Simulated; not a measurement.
The same path of C$_{3}$H$_{6}$FN (11 atoms, charge 0, multiplicity 1) was run twice with different band settings. Lost on the way: C2–H9. Made: N4–H9.

All numbers below come from RKS B3LYP-D4/6-31G.

Relaxed end points:

```xyz
11
Properties=species:S:1:pos:R:3
C -0.460 0.667 1.182
C -0.323 0.514 -0.345
C 0.532 -0.648 -0.729
N 0.210 -1.633 -1.444
F 1.835 -0.537 -0.159
H -1.070 1.544 1.420
H 0.522 0.791 1.648
H -0.941 -0.212 1.623
H -1.298 0.370 -0.817
H 0.122 1.425 -0.765
H 0.936 -2.339 -1.594
```

```xyz
11
Properties=species:S:1:pos:R:3
C -0.555 0.769 1.158
C 0.534 0.713 0.122
C 0.665 -0.277 -0.768
N -0.157 -1.350 -1.026
F 1.776 -0.290 -1.627
H -1.377 1.444 0.872
H -0.165 1.133 2.116
H -0.990 -0.222 1.340
H -1.132 -1.325 -0.787
H 1.247 1.527 0.067
H 0.220 -2.181 -1.446
```

Common settings: movable images 5; climbing image yes; spring 5.0 eV/Å²; start path through a guess of the saddle point; force threshold 0.05 eV/Å; iteration limit 60; end points relaxed.

| run | optimiser |
| --- | --- |
| 1 | quadratic models (default) |
| 2 | fire |

Question: What does each run give, and how far can it be trusted?

Answer: Run 1: converged after 15 iterations, highest image 3.337 eV above the first end. Neighbouring images differ by up to 2.6 eV, so the band resolves the path poorly. A vibrational analysis at the climbing image gives one clearly imaginary mode, 2061i cm⁻¹: a first-order saddle point.
Run 2: converged after 53 iterations, highest image 3.347 eV above the first end. Neighbouring images differ by up to 2.5 eV, so the band resolves the path poorly. The order of the stationary point at the top wasn't checked.
The orbitals stay closed-shell, which can raise the energy where a bond breaks towards radicals; this wasn't checked here. Limits of this set-up: no polarisation functions.

Wall times: B3LYP-D4/6-31G relaxation (2 runs, 11 atoms), 29 to 34 s each; B3LYP-D4/6-31G vibrational analysis, 1.7 min; B3LYP-D4/6-31G path search (2 runs, 11 atoms), 2.8 to 9.1 min each. They ran on one thread of Arm Neoverse V2. Launch command: `dft run input.yaml --threads 1 --pin off --max-ram 2048MiB --backend cpu --events-out ev --progress --plain --runs-dir out`. Each time covers all that its run computed. The hosts were shared, so the times are rough. The program was a development build.
